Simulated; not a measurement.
Born–Oppenheimer molecular dynamics of C2H6O + H4N (14 atoms, charge 1, multiplicity 1). It starts from a relaxed structure.

Level of theory: RKS BLYP-D4/STO-3G.

```yaml
ensemble: NVE (velocity Verlet)
time_step: 0.5 fs
steps_asked: 400
starting_velocities_drawn_for: 500 K
masses: H 2.014 u
seed: 116622
```

Frames 5 fs apart, positions in Å, forces in eV/Å.

Velocities at 15 fs (Å/ps):

```
N -1.43 0.05 -1.58
H 5.53 8.43 -0.33
H 1.99 4.49 -5.15
H 1.16 11.31 22.93
H -3.16 -28.42 18.81
C 0.55 5.34 -0.31
C 3.69 -4.84 -2.92
O 0.15 0.93 0.99
H -4.86 0.69 5.77
H 3.84 -18.66 -3.49
H -8.15 -9.78 9.18
H 5.45 8.62 -17.78
H -15.29 -5.94 4.50
H -3.04 18.55 -12.04
```

```xyz
14
Properties=species:S:1:pos:R:3:forces:R:3 time_fs=15 energy_less_start_eV=0.323 T=293
N -0.217 0.070 -2.047 -1.52 1.71 -0.90
H -0.768 0.906 -2.464 0.40 -1.00 -0.18
H -0.823 -0.774 -2.070 -0.79 -0.76 0.24
H 0.174 0.490 -1.019 0.99 0.01 1.08
H 0.594 -0.139 -2.658 0.96 -0.01 -0.86
C -0.659 -0.467 1.539 0.23 -1.15 -0.31
C 0.787 -0.161 1.012 -0.34 0.39 0.77
O 0.870 0.899 -0.055 -0.97 1.37 0.16
H -0.500 -1.169 2.390 -0.23 0.07 -0.09
H -1.323 -0.983 0.788 0.51 0.43 0.36
H -1.147 0.425 1.930 -0.39 0.69 0.20
H 1.245 -1.088 0.613 0.33 -0.04 -0.32
H 1.416 0.276 1.818 0.15 -0.41 0.43
H 0.396 1.755 0.386 0.66 -1.29 -0.58
14
Properties=species:S:1:pos:R:3:forces:R:3 time_fs=20 energy_less_start_eV=0.412 T=236
N -0.233 0.081 -2.055 0.85 -1.63 0.79
H -0.719 0.897 -2.491 -0.23 0.20 -1.11
H -0.865 -0.784 -2.079 -0.20 0.71 0.24
H 0.216 0.528 -0.899 -0.29 -0.70 -1.67
H 0.627 -0.265 -2.614 -0.68 1.02 -0.02
C -0.656 -0.458 1.535 -0.30 -1.12 0.41
C 0.798 -0.178 1.005 -0.72 0.81 0.87
O 0.865 0.914 -0.048 0.62 0.08 0.38
H -0.532 -1.154 2.402 0.14 0.09 -0.20
H -1.271 -1.035 0.801 0.00 0.58 0.06
H -1.204 0.418 1.975 0.41 -0.09 -0.71
H 1.291 -1.056 0.511 -0.08 0.11 0.28
H 1.366 0.228 1.867 0.68 -0.21 0.08
H 0.419 1.768 0.304 -0.19 0.15 0.60
14
Properties=species:S:1:pos:R:3:forces:R:3 time_fs=25 energy_less_start_eV=0.313 T=299
N -0.241 0.075 -2.054 -0.05 -0.08 -0.34
H -0.678 0.880 -2.623 0.33 -0.62 0.17
H -0.939 -0.737 -2.061 0.11 0.40 0.19
H 0.240 0.498 -0.937 -0.28 0.11 -0.77
H 0.610 -0.291 -2.591 -0.33 0.28 -0.20
C -0.656 -0.470 1.538 0.27 0.16 0.49
C 0.797 -0.180 1.016 0.26 0.80 0.63
O 0.868 0.931 -0.036 0.54 -0.66 0.02
H -0.550 -1.136 2.401 0.25 -0.45 0.47
H -1.226 -1.031 0.811 -0.86 -0.20 -0.84
H -1.221 0.413 1.947 0.50 -0.15 -0.70
H 1.326 -1.011 0.442 -0.60 0.25 0.83
H 1.388 0.154 1.921 0.27 -0.09 -0.67
H 0.423 1.792 0.283 -0.41 0.26 0.71
14
Properties=species:S:1:pos:R:3:forces:R:3 time_fs=30 energy_less_start_eV=0.360 T=269
N -0.248 0.067 -2.058 -0.45 1.22 -1.71
H -0.613 0.812 -2.745 -0.05 0.05 0.82
H -1.011 -0.653 -2.018 -0.19 -0.69 0.27
H 0.234 0.481 -1.055 0.23 0.94 1.42
H 0.567 -0.293 -2.597 0.69 -1.11 -0.46
C -0.652 -0.486 1.547 0.11 -1.68 -0.96
C 0.797 -0.164 1.039 -0.17 0.85 -0.15
O 0.877 0.941 -0.024 -0.87 1.01 0.24
H -0.544 -1.156 2.437 -0.14 0.18 -0.30
H -1.256 -1.030 0.754 0.46 0.43 0.69
H -1.192 0.408 1.847 -0.31 0.84 0.30
H 1.302 -0.954 0.458 -0.07 -0.94 0.09
H 1.446 0.074 1.911 0.21 0.49 0.00
H 0.390 1.830 0.339 0.58 -1.60 -0.23
14
Properties=species:S:1:pos:R:3:forces:R:3 time_fs=35 energy_less_start_eV=0.362 T=268
N -0.260 0.071 -2.085 1.35 -1.32 -0.21
H -0.560 0.763 -2.799 -0.80 1.20 -0.43
H -1.084 -0.623 -1.950 0.94 0.38 -0.18
H 0.246 0.558 -1.042 0.03 0.09 0.37
H 0.569 -0.399 -2.635 -1.18 -0.16 0.98
C -0.647 -0.524 1.541 -0.19 2.15 0.13
C 0.798 -0.137 1.059 0.74 -1.37 -0.93
O 0.877 0.959 -0.009 0.32 -1.62 -0.51
H -0.552 -1.163 2.449 -0.24 0.15 -0.21
H -1.251 -0.997 0.752 0.10 -0.50 -0.15
H -1.178 0.461 1.771 0.31 -1.06 0.38
H 1.261 -0.984 0.495 -0.11 -0.21 0.06
H 1.524 0.050 1.892 -0.36 0.72 0.03
H 0.395 1.737 0.390 -0.92 1.53 0.67
14
Properties=species:S:1:pos:R:3:forces:R:3 time_fs=40 energy_less_start_eV=0.347 T=277
N -0.254 0.065 -2.119 -0.04 2.15 0.55
H -0.579 0.809 -2.863 0.35 -1.15 1.01
H -1.073 -0.567 -1.898 -0.29 -0.03 -0.15
H 0.262 0.644 -0.984 -0.23 -0.94 -0.93
H 0.470 -0.538 -2.588 0.35 -0.23 -0.29
C -0.643 -0.527 1.536 0.51 1.42 -0.36
C 0.811 -0.134 1.062 0.64 -2.21 -0.46
O 0.877 0.963 0.003 -0.97 1.13 1.05
H -0.586 -1.156 2.439 -0.03 -0.10 0.15
H -1.230 -1.013 0.741 0.13 -0.43 -0.19
H -1.147 0.426 1.743 -0.60 0.27 0.68
H 1.213 -1.043 0.537 0.27 0.35 -0.05
H 1.560 0.106 1.874 -0.67 0.36 -0.17
H 0.338 1.745 0.484 0.59 -0.56 -0.83
14
Properties=species:S:1:pos:R:3:forces:R:3 time_fs=45 energy_less_start_eV=0.325 T=291
N -0.244 0.083 -2.142 0.60 -1.31 2.52
H -0.575 0.767 -2.850 -0.04 0.55 -1.07
H -1.084 -0.504 -1.861 -0.45 0.32 0.05
H 0.259 0.635 -1.018 0.23 -0.48 -0.41
H 0.386 -0.686 -2.557 0.11 1.07 -0.27
C -0.632 -0.504 1.524 -0.20 -0.56 -0.20
C 0.834 -0.168 1.056 -0.88 0.41 0.06
O 0.865 0.977 0.025 -0.60 -0.44 -0.58
H -0.622 -1.152 2.436 0.26 0.16 -0.30
H -1.190 -1.069 0.716 0.43 0.55 0.59
H -1.176 0.412 1.788 -0.35 0.40 0.08
H 1.201 -1.077 0.567 0.91 -0.30 -0.53
H 1.528 0.202 1.844 -0.06 -0.29 0.35
H 0.323 1.724 0.506 0.06 -0.07 -0.27
14
Properties=species:S:1:pos:R:3:forces:R:3 time_fs=50 energy_less_start_eV=0.423 T=228
N -0.229 0.087 -2.129 -1.22 -0.76 0.20
H -0.559 0.751 -2.916 0.67 -0.24 0.45
H -1.139 -0.407 -1.823 0.31 0.35 -0.05
H 0.280 0.574 -1.095 0.49 0.52 0.69
H 0.325 -0.728 -2.560 0.19 0.70 -0.05
C -0.624 -0.487 1.511 -0.53 0.57 1.20
C 0.844 -0.199 1.050 -0.35 1.34 -0.07
O 0.846 0.983 0.038 0.32 -2.06 -1.99
H -0.630 -1.136 2.408 0.38 -0.12 0.14
H -1.117 -1.079 0.738 -0.69 0.03 -0.55
H -1.236 0.431 1.838 0.89 -0.90 -0.85
H 1.280 -1.121 0.550 0.12 0.90 0.27
H 1.481 0.263 1.849 0.09 -0.86 0.24
H 0.306 1.706 0.503 -0.66 0.54 0.38
14
Properties=species:S:1:pos:R:3:forces:R:3 time_fs=55 energy_less_start_eV=0.387 T=252
N -0.230 0.080 -2.109 -0.51 1.29 -0.71
H -0.477 0.727 -2.948 0.44 -0.03 1.00
H -1.173 -0.278 -1.788 -0.19 -0.48 0.02
H 0.350 0.563 -1.103 -0.18 0.44 0.60
H 0.290 -0.703 -2.573 0.37 -0.82 0.04
C -0.623 -0.467 1.515 0.67 -2.56 -0.67
C 0.845 -0.203 1.043 -0.16 1.62 0.24
O 0.828 0.964 0.026 -0.41 0.34 -0.12
H -0.595 -1.133 2.394 0.16 -0.17 0.30
H -1.109 -1.071 0.719 -0.46 0.35 0.10
H -1.218 0.384 1.807 -0.34 1.27 -0.03
H 1.376 -1.078 0.555 -0.43 0.52 0.24
H 1.447 0.231 1.881 0.24 -0.43 0.05
H 0.237 1.719 0.520 0.80 -1.35 -1.06
14
Properties=species:S:1:pos:R:3:forces:R:3 time_fs=60 energy_less_start_eV=0.341 T=281
N -0.239 0.086 -2.095 1.21 -0.95 1.00
H -0.352 0.721 -2.899 -0.44 1.42 -0.92
H -1.215 -0.194 -1.760 0.29 -0.36 -0.53
H 0.398 0.596 -1.050 -0.85 -0.56 -0.57
H 0.281 -0.742 -2.567 -0.72 0.22 0.94
C -0.615 -0.487 1.511 -0.37 -0.61 -0.36
C 0.842 -0.176 1.041 -0.25 0.84 0.49
O 0.809 0.944 0.009 1.90 -0.93 -0.11
H -0.542 -1.145 2.409 -0.22 0.16 -0.14
H -1.155 -1.032 0.703 -0.06 -0.03 0.27
H -1.210 0.437 1.759 0.58 -0.37 0.04
H 1.431 -0.983 0.580 -0.17 -0.74 -0.46
H 1.439 0.154 1.921 0.18 0.55 -0.02
H 0.225 1.625 0.444 -1.08 1.37 0.38
14
Properties=species:S:1:pos:R:3:forces:R:3 time_fs=65 energy_less_start_eV=0.323 T=293
N -0.232 0.086 -2.073 -0.25 1.91 -0.87
H -0.267 0.825 -2.897 -0.15 -1.20 1.26
H -1.232 -0.152 -1.787 0.07 -0.03 -0.45
H 0.357 0.568 -1.052 -0.31 -0.88 -0.39
H 0.211 -0.779 -2.473 0.20 -0.47 -0.11
C -0.610 -0.521 1.499 -0.22 1.50 0.12
C 0.838 -0.137 1.047 0.76 -1.72 0.19
O 0.812 0.919 -0.007 0.03 2.08 0.88
H -0.514 -1.144 2.412 -0.40 -0.01 -0.08
H -1.212 -0.998 0.713 0.06 -0.60 -0.17
H -1.148 0.463 1.722 0.45 -1.02 0.33
H 1.453 -0.952 0.567 -0.64 -0.07 0.06
H 1.448 0.135 1.954 -0.23 0.81 -0.40
H 0.137 1.629 0.376 0.63 -0.30 -0.37
14
Properties=species:S:1:pos:R:3:forces:R:3 time_fs=70 energy_less_start_eV=0.384 T=254
N -0.227 0.107 -2.061 -1.09 -2.20 -0.10
H -0.199 0.836 -2.799 0.25 0.47 -1.12
H -1.243 -0.114 -1.864 -0.39 0.29 -0.01
H 0.288 0.456 -1.081 0.92 0.56 1.37
H 0.151 -0.844 -2.379 0.32 0.73 -0.39
C -0.608 -0.534 1.488 0.68 -0.66 -0.43
C 0.844 -0.126 1.058 -0.03 -1.20 -0.26
O 0.818 0.919 -0.013 -0.55 1.35 -0.26
H -0.530 -1.143 2.406 -0.24 -0.19 -0.02
H -1.255 -1.022 0.714 0.67 -0.07 0.24
H -1.053 0.408 1.728 -1.22 1.31 0.80
H 1.413 -0.941 0.555 0.05 -0.30 0.16
H 1.437 0.206 1.948 -0.10 0.35 -0.15
H 0.096 1.627 0.287 0.74 -0.44 0.16
```

Of the whole run (200 fs, mean temperature of the second half 264 K): The conserved energy stayed within 0.2 meV per atom of its start (net change 0.077 meV per atom), so the integration is sound. Over the second half the temperature averaged 0.53 of the 500 K drawn at the start: a run that starts near a minimum puts about half its kinetic energy into the potential. A run of 0.2 ps of so small a system gives no equilibrium averages. Limits of this set-up: minimal basis.

The run took 6.6 min on 1 thread of Intel(R) Xeon(R) 6975P-C (Granite Rapids), with other jobs on the host, peak memory 0.1 GiB.
